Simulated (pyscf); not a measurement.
Single points on ωB97X-D3(BJ)/def2-SVP structures (PySCF, gas phase). MP2 and CC: frozen core, UHF for open shells. ΔMP2 is the change of the MP2 total energy from the triple- to the quadruple-zeta basis.

SMILES: F[C]C(F)F
```xyz
6

F      1.5915     0.4845    -1.2159
C      0.6242     0.6988    -0.3799
C      0.6786    -0.4540     0.6263
F     -0.5652    -0.7053     1.0760
F      1.2044    -1.5937     0.1230
H      1.3119    -0.1006     1.4701
```

### Question
List the bond dissociation enthalpies at 298 K of F–C:–CH(F)–F [singlet] from CCSD(T)/def2-TZVPP + ΔMP2(QZVPP), from the weakest bond up.

### Answer
C–H to F–C•=C(F)–F + H•: 67.0 kcal/mol; C–F to F–C•=CH–F + F•: 76.4 kcal/mol. Ring and multiple bonds, and those that leave no two simple radicals, are not listed. The radicals are drawn with the spin at the cut bond; how far it spreads was not checked. F–C:–CH(F)–F [singlet] lies 51.7 kcal/mol over its isomer F–CH=C(F)–F, and others may lie lower still (electronic energy, ωB97M-D3(BJ)). F–C•=CH–F lies 8.0 kcal/mol over its isomer •HC=C(F)–F, and others may lie lower still (electronic energy, ωB97M-D3(BJ)). Other isomers of F–C•=C(F)–F were not searched in full and may lie lower. A restricted singlet here is unstable towards spin polarisation, as is usual where a triplet lies low; its energy is less safe. The CCSD(T) − MP2 part came from the unnamed code, without density fitting, on the same reference. A UHF reference is spin-contaminated (<S²> up to 0.98), which harms MP2 most. Left out: the spin-orbit lowering of F.
